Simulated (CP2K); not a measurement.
# MNDO run of [AlH4]− (SMILES [H][Al-]([H])([H])[H])

Aim: the vertical singlet–triplet gap of [AlH4]− at MNDO, from 2 runs. 

The results are computed with CP2K 2026.2.

2 further runs of the same task are left out: 2 set aside as unsound or not needed.

**1. Starting point**

[AlH4]− has 5 atoms, charge -1, and is taken as a singlet. As SMILES, `[H][Al-]([H])([H])[H]`. The shape comes from GFN2-xTB, which is rough for such elements, and wasn't checked as a minimum.

Bond lengths: Al1–H2 1.627 Å, Al1–H3 1.628 Å, Al1–H4 1.628 Å, Al1–H5 1.628 Å. Angles: H2–Al1–H3 109.3°, H2–Al1–H4 109.4°, H2–Al1–H5 109.6°, H3–Al1–H4 109.3°, H3–Al1–H5 109.5°, H4–Al1–H5 109.6°.

**2. Energy and gradient at MNDO**

molecule.xyz

```xyz
5

Al    -0.001450    -0.001080    -0.000010
H      0.012860    -0.019320     1.627070
H      1.530040     0.013000    -0.552880
H     -0.773910     1.334120    -0.520140
H     -0.767540    -1.326720    -0.554050
```

job.inp

```
&force_eval
  method Quickstep
  &dft
    charge -1
    # Quickstep
    &qs
      method MNDO
      eps_default 1.0E-10
      &se
        &coulomb
          cutoff [angstrom] 50
          rc_range [angstrom] 0
        &end coulomb
        &exchange
          cutoff [angstrom] 50
          rc_range [angstrom] 0
        &end exchange
      &end se
    &end qs
    # isolated system
    &poisson
      periodic NONE
      poisson_solver ANALYTIC
    &end poisson
    # SCF settings
    &scf
      scf_guess ATOMIC
      eps_scf 1.0E-06
      max_scf 50
      &ot
        minimizer DIIS
        preconditioner FULL_SINGLE_INVERSE
      &end ot
      &outer_scf
        eps_scf 1.0E-06
        max_scf 8
      &end outer_scf
    &end scf
    # extra output
    &print
      &moments
        periodic F
        reference COM
        max_moment 1
      &end moments
      &mo_cubes
        nlumo 1
        nhomo -1
        write_cube F
      &end mo_cubes
      &hirshfeld OFF
      &end hirshfeld
    &end print
  &end dft
  # structure
  &subsys
    &cell
      abc 10.3 10.7 10.2
      periodic NONE
    &end cell
    &topology
      coord_file_name molecule.xyz
      coord_file_format XYZ
      &center_coordinates
      &end center_coordinates
    &end topology
  &end subsys
  # extra output
  &print
    &forces ON
    &end forces
  &end print
&end force_eval

&global
  project_name job
  run_type ENERGY_FORCE
  print_level MEDIUM
&end global
```

Command:

```
$ OMP_NUM_THREADS=1 cp2k.psmp -i job.inp -o job.out
```

What it wrote, shortened:

```text
CP2K| version string:                                       CP2K version 2026.2
[...]
 GLOBAL| Method name                                                        CP2K
[...]
 GLOBAL| Run type                                                   ENERGY_FORCE
[...]
                             - Atoms:                                          5
[...]
                             - Spherical basis functions:                      8
[...]
 Number of electrons:                                                          8
[...]
     1 OT DIIS     0.80E-01    0.0     0.35859474        -3.0381948550 -3.04E+00
[...]
    24 OT DIIS     0.80E-01    0.0     0.00000070        -3.8280113746 -2.59E-11
  *** SCF run converged in    24 steps ***
  Core-core repulsion energy [eV]:                            114.31297589900089
  Core Hamiltonian energy [eV]:                              -137.78481580658490
  Two-electron integral energy [eV]:                         -161.38729403005055
  Electronic energy [eV]:                                    -218.47846282161021
  Total energy [eV]:                                         -104.16548692260930
  Atomic reference energy [eV]:                               104.59361389317330
  Heat of formation [kcal/mol]:                                 9.87284326504063
[...]
 SE_DIPOLE| Moment [Debye]          0.01196394       0.00851447      -0.00072783
 SE_DIPOLE| Derivative [a.u.]       0.00000000       0.00000000       0.00000000
 *** WARNING in qs_scf_post_se.F:140 :: Printing of MO cube files not ***
 *** implemented for Semi-Empirical method.                           ***
 ENERGY| Total FORCE_EVAL ( QS ) energy [hartree]             -3.828011374642426
 FORCES| Atomic forces [hartree/bohr]
 FORCES|   Atom     x               y               z               |f|
 FORCES|      1  4.12236060E-04  2.73421984E-04 -6.62282706E-05   4.99083494E-04
 FORCES|      2 -4.46446050E-04  3.91795405E-04 -4.10750091E-02   4.10793037E-02
 FORCES|      3 -3.87665039E-02 -4.42657047E-04  1.39526022E-02   4.12033115E-02
 FORCES|      4  1.94251847E-02 -3.38387296E-02  1.31366868E-02   4.11700128E-02
 FORCES|      5  1.93755292E-02  3.36161692E-02  1.40519483E-02   4.12663933E-02
 FORCES| Sum     4.16333634E-17  1.38777878E-17  5.55111512E-17
 FORCES| Total atomic force                                       7.07631108E-17
[...]
```

Wall time 1.1 s (1 thread of Intel Xeon 6975P-C (Granite Rapids), shared host); peak memory 0.18 GiB.

**3. The triplet**

molecule.xyz is that of step 2.

mol.inp

```
&GLOBAL
   PROJECT mol
   RUN_TYPE ENERGY_FORCE
   PRINT_LEVEL MEDIUM
&END

&FORCE_EVAL
   METHOD QUICKSTEP
   &DFT
      CHARGE -1
      MULTIPLICITY 3
      UKS T
      &QS
         METHOD MNDO
         EPS_DEFAULT 1.0E-10
         &SE
            &COULOMB
               CUTOFF [angstrom] 50
               RC_RANGE [angstrom] 0
            &END
            &EXCHANGE
               CUTOFF [angstrom] 50
               RC_RANGE [angstrom] 0
            &END
         &END
      &END
      &POISSON
         PERIODIC NONE
         POISSON_SOLVER ANALYTIC
      &END
      &SCF
         SCF_GUESS ATOMIC
         EPS_SCF 1.0E-06
         MAX_SCF 150
         ADDED_MOS 4
         &DIAGONALIZATION
            ALGORITHM STANDARD
         &END
         &MIXING
            METHOD DIRECT_P_MIXING
            ALPHA 0.4
         &END
      &END
      &PRINT
         &MOMENTS
            PERIODIC F
            REFERENCE COM
            MAX_MOMENT 1
         &END
         &MO ON
            ENERGIES T
            OCCUPATION_NUMBERS T
            NDIGITS 6
            &EACH
               QS_SCF 0
            &END
            ADD_LAST NUMERIC
         &END
         &HIRSHFELD OFF
         &END
      &END
   &END
   &SUBSYS
      &CELL
         ABC 10.3 10.7 10.2
         PERIODIC NONE
      &END
      &TOPOLOGY
         COORD_FILE_NAME molecule.xyz
         COORD_FILE_FORMAT XYZ
         &CENTER_COORDINATES
         &END
      &END
   &END
   &PRINT
      &FORCES ON
      &END
   &END
&END
```

Command:

```
$ OMP_NUM_THREADS=1 cp2k.psmp mol.inp > mol.out
```

What it wrote, shortened:

```text
CP2K| version string:                                       CP2K version 2026.2
[...]
 GLOBAL| Method name                                                        CP2K
[...]
 GLOBAL| Run type                                                   ENERGY_FORCE
[...]
 *** WARNING in qs_environment.F:2210 :: More added MOs requested than     ***
 *** available. The full set of unoccupied MOs will be used. Use           ***
 *** 'ADDED_MOS -1' to always use all available MOs and to get rid of this ***
[...]
                             - Atoms:                                          5
[...]
                             - Spherical basis functions:                      8
[...]
 Number of electrons:                                                          5
[...]
     1 P_Mix/Diag. 0.40E+00    0.0     0.56249738        -2.4144038839 -2.41E+00
[...]
    26 DIIS/Diag.  0.32E-06    0.0     0.00000042        -3.6694102690 -4.40E-12
  *** SCF run converged in    26 steps ***
  Core-core repulsion energy [eV]:                            114.31297589900089
  Core Hamiltonian energy [eV]:                              -135.82636242873119
  Two-electron integral energy [eV]:                         -156.67268965681248
  Electronic energy [eV]:                                    -214.16270725713744
  Total energy [eV]:                                          -99.84973135813655
  Atomic reference energy [eV]:                               104.59361389317330
  Heat of formation [kcal/mol]:                               109.39653877559257
[...]
 SE_DIPOLE| Moment [Debye]         -0.74473586      -0.00696972       0.26758347
 SE_DIPOLE| Derivative [a.u.]       0.00000000       0.00000000       0.00000000
 ENERGY| Total FORCE_EVAL ( QS ) energy [hartree]             -3.669410269044695
 FORCES| Atomic forces [hartree/bohr]
 FORCES|   Atom     x               y               z               |f|
 FORCES|      1 -8.06528082E-02 -6.59409268E-04  2.91109328E-02   8.57482169E-02
 FORCES|      2  4.27538714E-04  3.64065472E-04 -3.63755904E-02   3.63799245E-02
 FORCES|      3  4.45911004E-02  4.62667994E-04 -1.60757939E-02   4.74026523E-02
 FORCES|      4  1.79076152E-02 -2.97090851E-02  1.12467159E-02   3.64664371E-02
 FORCES|      5  1.77265539E-02  2.95417609E-02  1.20937356E-02   3.65130770E-02
 FORCES| Sum    -4.16333634E-17 -2.08166817E-17  2.08166817E-17
 FORCES| Total atomic force                                       5.09902483E-17
[...]
```

Wall time 0.95 s (1 thread of Intel Xeon 6975P-C (Granite Rapids), shared host); peak memory 0.19 GiB.

**4. Outcome**

Level: MNDO.

| quantity | value |
| --- | --- |
| singlet: total energy | -3.82801 Eh |
| singlet: heat of formation at this unrelaxed shape | 9.9 kcal/mol |
| singlet: largest force on an atom | 2.122 eV/Å |
| triplet: total energy | -3.66941 Eh |
| triplet: HOMO energy (highest over α and β) | -0.27 eV |
| triplet: LUMO energy (lowest over α and β) | 3.24 eV |
| triplet: heat of formation at this unrelaxed shape | 109.4 kcal/mol |
| triplet: largest force on an atom | 4.409 eV/Å |
| vertical energy of the triplet above the singlet | 4.316 eV |

What this shows: At this shape the triplet lies 4.32 eV (416 kJ/mol) above the singlet. The largest force (singlet) is 2.12 eV/Å: the shape isn't a stationary point for this species at this level.
